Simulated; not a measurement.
Reactions of C$_{3}$H$_{4}$OS, SMILES `C#CSCO`.

Calculated with an electronic-structure code (gas phase, PBE0-D4/def2-TZVP geometries, no zero-point term in ΔE). CCSD(T)/CBS is the MP2 limit (def2-TZVPP, def2-QZVPP) plus CCSD(T) − MP2 in def2-TZVPP, frozen cores. This one scheme is used for every species, atoms too. No spin–orbit coupling; open shells (•) take unrestricted orbitals. Spin–orbit coupling would lower the free atoms: a little for C, O, S. Each species was taken in one conformer, which may not be the lowest.

Order these by ΔE at CCSD(T)/CBS, lowest first. (Estimate.)
A. `C#CSCO` + `NCS` → `C#CSCN` + `OCS`
B. `C#CSCO` + `O=CO` → `O=COCO` + `C#CS`
C. `C#CSCO` + H₂ → `C#CSC` + H₂O
D. `C#CSCO` → 3 C• + 4 H• + O• + S•
E. `C#CSCO` + NH₃ → `C#CSCN` + H₂O

C (-1.10 eV), E (-0.27 eV), A (-0.11 eV), B (+0.12 eV), D (+37.11 eV).

Largest T1 diagnostic: 0.016, for `O=CO`.

Wall times of runs on species here: PBE0-D4/def2-TZVP vibrational analysis (11 runs), 0.15 s to 4.2 min each. They ran on 2 to 4 threads of various AMD EPYC, Arm Neoverse and Intel Xeon processors (where recorded). Some shared hosts; development build.
